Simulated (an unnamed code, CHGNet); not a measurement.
# Cubic perovskite KNbO3 (cubic high-temperature phase): properties by level of theory

| level (code) | elastic constant C11 (GPa) | elastic constant C44 (GPa) | Voigt–Reuss–Hill shear modulus (GPa) |
|---|---|---|---|
| CHGNet 0.3.0 | 354 | 67.5 | 89.2 |
| CHGNet-r²SCAN | 307 | 49.7 | 64.7 |
| LDA (unnamed code) | 453 | 95.6 | 125 |
| PBE (unnamed code) | 380 | 92.9 | 114 |
| r²SCAN (unnamed code) | 424 | 101 | 125 |
| PBE0 (unnamed code) | 437 | 106 | 130 |

Caveats: the relaxation could not lower the start's symmetry, so the cell can be a saddle point above a distorted one (CHGNet 0.3.0, CHGNet-r²SCAN, LDA, PBE, r²SCAN, PBE0). The unnamed code's density-functional and Hartree–Fock values are scalar-relativistic unless marked +SOC, with PAW data made under PBE.

Unless a cell is named, each level is at its own relaxed cell (CHGNet 0.3.0 13.36, CHGNet-r²SCAN 13.08, LDA 12.36, PBE 13.06, r²SCAN 12.76, PBE0 12.61 Å³/atom).

The unnamed code is a quantum-chemistry and plane-wave program.
